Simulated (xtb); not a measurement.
A geometry relaxed with GFN2-xTB (xtb), charge 0, multiplicity 1:

```xyz
5

C     -0.1510    -0.0093     0.0039
Cl     1.6223     0.0994    -0.0418
H     -0.4790    -0.5832    -0.8572
H     -0.4378    -0.5048     0.9262
H     -0.5545     0.9979    -0.0311
```

Task: Write the SMILES and the bond lengths and angles.

Result: `CCl`
Bonded distances (Å): C1–Cl2 1.777, C1–H3 1.086, C1–H4 1.086, C1–H5 1.086. Bond angles (°): Cl2–C1–H3 108.3, Cl2–C1–H4 108.3, Cl2–C1–H5 108.3, H3–C1–H4 110.7, H3–C1–H5 110.7, H4–C1–H5 110.7.
